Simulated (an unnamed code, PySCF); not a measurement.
System: C4H10OSi, charge 0, multiplicity 1. 
Coordinates optimised at B3LYP-D3(BJ)/def2-TZVP (unnamed code):
```
C
H 1 1.1023
H 1 1.1023 2 106.19
O 1 1.4082 2 109.96 3 118.92
C 4 1.4103 1 112.79 2 -58.29
H 5 1.0887 4 107.31 1 -180.00
H 5 1.0976 6 109.06 4 -120.84
H 5 1.0976 6 109.06 7 -118.33
C 1 1.5021 2 109.38 3 -117.93
C 9 1.3328 1 122.00 2 -122.04
H 10 1.0831 9 121.41 1 0.00
H 10 1.0831 11 117.14 9 180.00
Si 9 1.8704 10 120.46 11 -180.00
H 13 1.4798 9 109.08 10 0.00
H 13 1.4846 14 109.53 12 -121.35
H 13 1.4846 14 109.53 15 -117.31
```
Charge 0, spin multiplicity 1.


Wanted: enthalpy of formation at 298 K (from the atomisation energy, B3LYP-D3(BJ)/def2-TZVP harmonic zero-point and thermal terms from PySCF, and the atoms' enthalpies of formation in the G2/97 table, which holds older values for B and Si; no spin-orbit terms, and no core term in the frozen-core levels), in kcal/mol. Correlated levels leave the core frozen unless marked. UHF or UKS for open shells. No spin-orbit coupling. Non-relativistic. The coupled-cluster limit lacks core correlation, which all-electron functionals hold. CBS(X,Y): correlation extrapolated as X^-3; Hartree-Fock from the larger set.

```json
[
 {"level": "HF/6-31G", "program": "unnamed code", "enthalpy of formation at 298 K (kcal/mol)": "449.2"},
 {"level": "r2SCAN-D3(BJ)/def2-TZVPD", "program": "unnamed code + dftd3", "enthalpy of formation at 298 K (kcal/mol)": "-17.8"},
 {"level": "MP2/CBS(cc-pV(T+d)Z,cc-pV(Q+d)Z)", "program": "unnamed code", "enthalpy of formation at 298 K (kcal/mol)": "-32.6"},
 {"level": "RI-MP2/CBS(aug-cc-pV(T+d)Z,aug-cc-pV(Q+d)Z)", "program": "unnamed code", "enthalpy of formation at 298 K (kcal/mol)": "-32.6"}
]
```

Task: Predict the CCSD(T)/CBS(cc-pV(T+d)Z,cc-pV(Q+d)Z) result (unnamed code).

Result: -15.9 kcal/mol, so RI-MP2/CBS(aug-cc-pV(T+d)Z,aug-cc-pV(Q+d)Z) differs from it by -16.7 kcal/mol.
